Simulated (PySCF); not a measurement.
# Energy profile

The step: CH₂OS₂ ([OH][C]([S])[SH]) + HF → CH₂OS₂ ([O][C]([SH])[SH]) + HF; bonds formed: H1–F7, S5–H6; bonds broken: H1–O2, H6–F7 (atoms numbered as in the saddle structure below).

```
8
angstrom
H -1.1067 -0.7542 0.3630
O -0.2054 -0.2383 0.8794
C 0.4890 0.3159 -0.0164
S 1.9231 1.1798 0.4410
S 0.1104 0.2745 -1.6754
H -1.1241 -0.5659 -1.2861
F -1.8679 -1.1435 -0.4613
H 1.7817 0.9320 1.7556
```

Electronic energies by CCSD(T) at an estimated basis limit (MP2 extrapolated from triple and quadruple zeta, plus CCSD(T) − MP2 in triple zeta), on PBE0-D4/def2-TZVP structures; CH3FOS2, closed shell; no counterpoise correction. PySCF 2.14 with density fitting (its default auxiliary sets; JK sets also for MP2 and CCSD(T)); basis: def2-TZVPP and def2-QZVPP; cores frozen in the correlated methods. Extrapolation: Hartree–Fock as exp(−7.88 √X), correlation as X^−2.97.

**Question.** Give the profile in kJ/mol, counted from the separated reactants. (To be estimated.)

**Answer.** The calculation gives:
```json
{"point": "separated: CH2OS2 (linked as [OH][C]([S])[SH]; H1, O2, C3, S4, S5, H8; singlet) + HF (H6, F7; singlet)", "kJ/mol": "0.0"}
{"point": "start structure", "kJ/mol": "-41.0"}
{"point": "saddle", "kJ/mol": "5.8"}
{"point": "end structure", "kJ/mol": "-51.6"}
{"point": "separated: HF (H1, F7; singlet) + CH2OS2 (linked as [O][C]([SH])[SH]; O2, C3, S4, S5, H6, H8; singlet)", "kJ/mol": "-13.4"}
```

T1 diagnostic: at most 0.017.

For scale, one of the runs: CCSD(T)/def2-TZVPP, 219 basis functions, launched by `OMP_NUM_THREADS=4 python run.py`. Hardware: 4 CPU threads of an Intel Xeon, shared host. Wall time 18 min; peak host memory 4 GiB.
